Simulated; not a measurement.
`COCOC=O` at its PBE0-D4/def2-TZVP geometry, where that method's forces vanish. Total charge 0; spin multiplicity 1.

```xyz
12

C     0.8637   -0.9424   -1.4465
O    -0.0629   -1.3427   -0.4584
C    -0.1602   -0.4808    0.5942
O    -0.8299    0.7174    0.1482
C    -1.0039    1.6528    1.0742
O    -0.6594    1.5752    2.2184
H     1.8527   -0.7675   -1.0049
H     0.5334   -0.0343   -1.9587
H     0.9313   -1.7571   -2.1657
H    -0.7631   -0.9517    1.3708
H     0.8174   -0.1873    0.9971
H    -1.5189    2.5184    0.6314
```

Q: What forces (eV/Å) does r2SCAN-D4/def2-TZVPP give on these atoms? (Estimate.)

A: the program gave:
```
C1   0.226  0.096 -0.251
O2  -0.219 -0.278  0.026
C3   0.178 -0.192  0.336
O4  -0.138  0.054 -0.444
C5  -0.166  0.309 -0.109
O6   0.136 -0.042  0.446
H7  -0.004  0.003  0.005
H8   0.000 -0.003  0.006
H9  -0.008  0.017  0.021
H10 -0.009  0.006 -0.005
H11  0.018  0.022  0.002
H12 -0.013  0.007 -0.033
```

Wall-clock times of runs on this molecule (12 atoms): PBE0-D4/def2-TZVPP single point, 3.5 s; r2SCAN-D4/def2-TZVPP single point, 4.6 s; PBE0-D4/def2-TZVP relaxation, 37 s; PBE0-D4/def2-TZVP vibrational analysis, 3.2 min. They ran on 4 threads (processor not recorded). The program was a development build.
